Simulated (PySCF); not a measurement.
Gas-phase reaction: 4 HCHO (formaldehyde) + 4 C2H6 ⇌ 4 CH3OCH3 + C4H8 (1-butene)

Method: PySCF energies plus ideal-gas RRHO corrections (1 bar). Table values come from the NASA 1993 polynomials. † marks an energy on the PBE0/def2-TZVP geometry and frequencies; other levels use their own. MP2 and CCSD(T) freeze the core. 6-31G* has spherical d functions here. All species are closed-shell singlets. B3LYP is the form with VWN-RPA correlation. MP2 isn't extrapolated to the basis-set limit. CCSD(T) isn't extrapolated to the basis-set limit.

```tsv
level	ΔH°(298 K), kJ
table	32.8
B3LYP/6-31G*	?
CCSD(T)/def2-SVP†	?
MP2/def2-SVP†	?
PBE/def2-SVP	23.7
r2SCAN/def2-TZVP†	21.3
ωB97M-V/def2-TZVP†	29.8
```

Q: What belongs in the gaps?

A: 
- B3LYP/6-31G*, ΔH°(298 K), kJ: 46.9
- CCSD(T)/def2-SVP†, ΔH°(298 K), kJ: 92.0
- MP2/def2-SVP†, ΔH°(298 K), kJ: 92.8
